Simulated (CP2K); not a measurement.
# C2H2O2 (SMILES OC1=CO1): SOS-MP2/SVP-MOLOPT-PBE-ae (density fitting, minimax 0, ngrids 4, quadrature points 10)

What is the vertical ionisation energy of C2H2O2 at SOS-MP2/SVP-MOLOPT-PBE-ae (density fitting, minimax 0, ngrids 4, quadrature points 10)? 

The results are computed with CP2K 2026.2.

3 further runs of the same task are left out: 1 that didn't finish, 2 set aside as unsound or not needed.

## (1) Starting point

The species is C2H2O2 (6 atoms), meant as a singlet with charge 0. As SMILES, `OC1=CO1`. The coordinates come from a GFN2-xTB relaxation. This is one conformer, not always the lowest.

Bond lengths: O1–C2 1.291 Å, C2–C3 1.314 Å, C2–O4 1.326 Å, O1–H5 0.970 Å, C3–H6 1.063 Å. Angles: O1–C2–C3 149.7°, O1–C2–O4 131.7°, C3–C2–O4 75.8°, C2–O1–H5 111.3°, C2–C3–H6 135.6°. A long bond or contact: C3–O4 1.622 Å.

## (2) A single-point energy at SOS-MP2/SVP-MOLOPT-PBE-ae (density fitting, minimax 0, ngrids 4, quadrature points 10)

Contents of qs.inp:

```
&GLOBAL
 PROJECT qs
 RUN_TYPE ENERGY
 PRINT_LEVEL MEDIUM
&END GLOBAL

&FORCE_EVAL
 METHOD QUICKSTEP
 &DFT
  BASIS_SET_FILE_NAME BASIS_MOLOPT_UZH
  POTENTIAL_FILE_NAME POTENTIAL
  AUTO_BASIS RI_AUX LARGE
  SORT_BASIS EXP
  CHARGE 0
  MULTIPLICITY 1
  &QS
   METHOD GAPW
   EPS_DEFAULT 1.0E-10
  &END QS
  &MGRID
   CUTOFF 320
   REL_CUTOFF 50
   NGRIDS 4
  &END MGRID
  &POISSON
   PERIODIC NONE
   POISSON_SOLVER MULTIPOLE
  &END POISSON
  &SCF
   SCF_GUESS ATOMIC
   EPS_SCF 1.0E-07
   MAX_SCF 80
   ADDED_MOS 5
   &DIAGONALIZATION
    ALGORITHM STANDARD
   &END DIAGONALIZATION
   &MIXING
    METHOD DIRECT_P_MIXING
    ALPHA 0.4
   &END MIXING
  &END SCF
  &XC
   &XC_FUNCTIONAL NONE
   &END XC_FUNCTIONAL
   &HF
    FRACTION 1
    &SCREENING
     EPS_SCHWARZ 1.0E-09
     SCREEN_ON_INITIAL_P F
    &END SCREENING
    &INTERACTION_POTENTIAL
     POTENTIAL_TYPE COULOMB
    &END INTERACTION_POTENTIAL
    &MEMORY
     MAX_MEMORY 1050
    &END MEMORY
   &END HF
   &WF_CORRELATION
    &RI_SOS_MP2
     QUADRATURE_POINTS 10
    &END RI_SOS_MP2
    SCALE_S 1.3
    MEMORY 900
    &INTEGRALS
     ERI_METHOD OS
    &END INTEGRALS
    &LOW_SCALING
    &END LOW_SCALING
   &END WF_CORRELATION
  &END XC
  &PRINT
   &MOMENTS
    PERIODIC F
    REFERENCE COM
    MAX_MOMENT 1
   &END MOMENTS
   &MO ON
    ENERGIES T
    OCCUPATION_NUMBERS T
    NDIGITS 6
    &EACH
     QS_SCF 0
    &END EACH
    ADD_LAST NUMERIC
   &END MO
   &HIRSHFELD OFF
   &END HIRSHFELD
  &END PRINT
 &END DFT
 &SUBSYS
  &CELL
   ABC [angstrom] 10 9.1 9.6
   PERIODIC NONE
  &END CELL
  &COORD
   O     -0.622670     0.986100    -0.876620
   C     -0.038780     0.137280    -0.098340
   C      0.627420    -0.119210     1.004350
   O     -0.252430    -1.153550     0.117100
   H     -1.333450     0.566620    -1.386490
   H      1.619900    -0.417240     1.239990
  &END COORD
  &TOPOLOGY
   &CENTER_COORDINATES
   &END CENTER_COORDINATES
  &END TOPOLOGY
  &KIND O
   BASIS_SET SVP-MOLOPT-PBE-ae
   POTENTIAL ALL
  &END KIND
  &KIND C
   BASIS_SET SVP-MOLOPT-PBE-ae
   POTENTIAL ALL
  &END KIND
  &KIND H
   BASIS_SET SVP-MOLOPT-PBE-ae
   POTENTIAL ALL
  &END KIND
 &END SUBSYS
&END FORCE_EVAL
```

Command:

```sh
OMP_NUM_THREADS=1 cp2k.psmp -i qs.inp -o qs.out
```

Log (excerpt; [...] marks lines left out):

```text
CP2K| version string:                                       CP2K version 2026.2
[...]
 GLOBAL| Method name                                                        CP2K
[...]
 GLOBAL| Run type                                                         ENERGY
[...]
 DFT| Spin restricted Kohn-Sham (RKS) calculation                            RKS
 DFT| Multiplicity                                                             1
[...]
 DFT| Charge                                                                   0
[...]
 QS| Method:                                                                GAPW
[...]
 QS| Density cutoff [a.u.]:                                                160.0
[...]
 QS| Relative density cutoff [a.u.]:                                        25.0
[...]
                             - Atoms:                                          6
[...]
                             - Spherical basis functions:                     66
[...]
 Number of electrons:                                                         30
[...]
     1 P_Mix/Diag. 0.40E+00    6.5     1.30519107      -227.4248923791 -2.27E+02
[...]
    24 DIIS/Diag.  0.12E-06    0.3     0.00000006      -226.1823722655  0.00E+00
  *** SCF run converged in    24 steps ***
[...]
  Overlap energy of the core charge distribution:               0.00000916381379
  Self energy of the core charge distribution:               -206.86668161157829
  Core Hamiltonian energy:                                    -26.74997355633647
  Hartree energy:                                              67.37151381792903
  Exchange-correlation energy:                                  0.00000000000000
  Hartree-Fock Exchange energy:                               -27.37211453351324
[...]
                     Mulliken Population Analysis
 #  Atom  Element  Kind  Atomic population                           Net charge
       1     O        1          8.583564                             -0.583564
       2     C        2          5.302732                              0.697268
       3     C        2          5.989209                              0.010791
       4     O        1          8.624801                             -0.624801
       5     H        3          0.632225                              0.367775
       6     H        3          0.867471                              0.132529
 # Total charge                             30.000000                 -0.000000
[...]
  Dipole moment [Debye]
    X= -0.6497875E-01 Y=  0.1290814E+01 Z= -0.2213532E+01  Total=      2.5632301
[...]
 ENERGY| Total FORCE_EVAL ( QS ) energy [hartree]           -226.748419884019114
[...]
```

It took 17 s on 1 thread of Arm Neoverse V1, shared host; peak memory 0.58 GiB.

## (3) The doublet cation at the same level

Contents of mol.inp:

```
&GLOBAL
  PROJECT mol
  RUN_TYPE ENERGY
  PRINT_LEVEL MEDIUM
&END GLOBAL

&FORCE_EVAL
  METHOD Quickstep
  &DFT
    BASIS_SET_FILE_NAME BASIS_MOLOPT_UZH
    POTENTIAL_FILE_NAME POTENTIAL
    AUTO_BASIS RI_AUX LARGE
    SORT_BASIS EXP
    CHARGE 1
    MULTIPLICITY 2
    UNRESTRICTED_KOHN_SHAM T
    &QS
      METHOD GAPW
      EPS_DEFAULT 1.0E-10
    &END QS
    &MGRID
      CUTOFF 320
      REL_CUTOFF 50
      NGRIDS 4
    &END MGRID
    &POISSON
      PERIODIC NONE
      POISSON_SOLVER MULTIPOLE
    &END POISSON
    &SCF
      SCF_GUESS ATOMIC
      EPS_SCF 1.0E-07
      MAX_SCF 30
      &OT ON
        MINIMIZER CG
        PRECONDITIONER FULL_ALL
      &END OT
      &OUTER_SCF
        EPS_SCF 1.0E-07
        MAX_SCF 8
      &END OUTER_SCF
    &END SCF
    &XC
      &XC_FUNCTIONAL NONE
      &END XC_FUNCTIONAL
      &HF
        FRACTION 1
        &SCREENING
          EPS_SCHWARZ 1.0E-09
          SCREEN_ON_INITIAL_P F
        &END SCREENING
        &INTERACTION_POTENTIAL
          POTENTIAL_TYPE COULOMB
        &END INTERACTION_POTENTIAL
        &MEMORY
          MAX_MEMORY 1050
        &END MEMORY
      &END HF
      &WF_CORRELATION
        &RI_SOS_MP2
          QUADRATURE_POINTS 10
        &END RI_SOS_MP2
        SCALE_S 1.3
        MEMORY 900
        &INTEGRALS
          ERI_METHOD OS
        &END INTEGRALS
        &LOW_SCALING
        &END LOW_SCALING
      &END WF_CORRELATION
    &END XC
    &PRINT
      &MOMENTS
        PERIODIC F
        REFERENCE COM
        MAX_MOMENT 1
      &END MOMENTS
      &MO_CUBES
        NLUMO 5
        NHOMO -1
        WRITE_CUBE F
      &END MO_CUBES
      &HIRSHFELD OFF
      &END HIRSHFELD
    &END PRINT
  &END DFT
  &SUBSYS
    &CELL
      ABC [angstrom] 10 9.1 9.6
      PERIODIC NONE
    &END CELL
    &COORD
      O     -0.622670     0.986100    -0.876620
      C     -0.038780     0.137280    -0.098340
      C      0.627420    -0.119210     1.004350
      O     -0.252430    -1.153550     0.117100
      H     -1.333450     0.566620    -1.386490
      H      1.619900    -0.417240     1.239990
    &END COORD
    &TOPOLOGY
      &CENTER_COORDINATES
      &END CENTER_COORDINATES
    &END TOPOLOGY
    &KIND O
      BASIS_SET SVP-MOLOPT-PBE-ae
      POTENTIAL ALL
    &END KIND
    &KIND C
      BASIS_SET SVP-MOLOPT-PBE-ae
      POTENTIAL ALL
    &END KIND
    &KIND H
      BASIS_SET SVP-MOLOPT-PBE-ae
      POTENTIAL ALL
    &END KIND
  &END SUBSYS
&END FORCE_EVAL
```

Command:

```sh
OMP_NUM_THREADS=1 cp2k.psmp -i mol.inp -o mol.out
```

Log (excerpt; [...] marks lines left out):

```text
CP2K| version string:                                       CP2K version 2026.2
[...]
 GLOBAL| Method name                                                        CP2K
[...]
 GLOBAL| Run type                                                         ENERGY
[...]
 DFT| Spin unrestricted (spin-polarized) Kohn-Sham calculation               UKS
 DFT| Multiplicity                                                             2
[...]
 DFT| Charge                                                                   1
[...]
 QS| Method:                                                                GAPW
[...]
 QS| Density cutoff [a.u.]:                                                160.0
[...]
 QS| Relative density cutoff [a.u.]:                                        25.0
[...]
                             - Atoms:                                          6
[...]
                             - Spherical basis functions:                     66
[...]
 Number of electrons:                                                         15
[...]
     1 OT CG       0.15E+00    6.6     0.21212303      -210.7633089475 -2.11E+02
[...]
    17 OT CG       0.48E+00    0.5     0.00000006      -225.9031530516 -4.15E-12
  *** SCF run converged in    17 steps ***
[...]
  Overlap energy of the core charge distribution:               0.00000916381379
  Self energy of the core charge distribution:               -206.86668161157829
  Core Hamiltonian energy:                                    -27.22270758980318
  Hartree energy:                                              67.83617760019733
  Exchange-correlation energy:                                  0.00000000000000
  Hartree-Fock Exchange energy:                               -27.06817371043077
[...]
  Dipole moment [Debye]
    X=  0.1272414E+01 Y=  0.4994005E+00 Z=  0.5450398E+00  Total=      1.4715662
[...]
 HOMO - LUMO gap [eV] :   14.747449
[...]
 ENERGY| Total FORCE_EVAL ( QS ) energy [hartree]           -226.434790087859824
[...]
```

Wall time 50 s (1 thread of Arm Neoverse V1, shared host); peak memory 0.62 GiB.

## (4) What came out

Level: SOS-MP2/SVP-MOLOPT-PBE-ae (density fitting, minimax 0, ngrids 4, quadrature points 10).

| quantity | value |
| --- | --- |
| singlet C2H2O2: total energy | -226.74842 Eh |
| singlet C2H2O2: dipole moment (of the density that the program reports) | 2.56 D |
| singlet C2H2O2: HOMO energy (Hartree–Fock orbitals) | -9.26 eV |
| singlet C2H2O2: LUMO energy (Hartree–Fock orbitals) | 3.77 eV |
| singlet C2H2O2: HOMO–LUMO gap (Hartree–Fock orbitals) | 13.03 eV |
| singlet C2H2O2: correlation energy | -566.0 mEh |
| doublet cation: total energy | -226.43479 Eh |
| doublet cation: HOMO energy (Hartree–Fock orbitals) (highest over α and β) | -20.48 eV |
| doublet cation: LUMO energy (Hartree–Fock orbitals) (lowest over α and β) | -6.23 eV |
| doublet cation: correlation energy | -531.6 mEh |
| doublet cation: ⟨S²⟩ of the reference determinant | 0.827 |
| vertical ionisation energy (to the doublet cation) | 8.534 eV |

What this shows: Removing an electron at fixed nuclei costs 8.53 eV (823 kJ/mol).
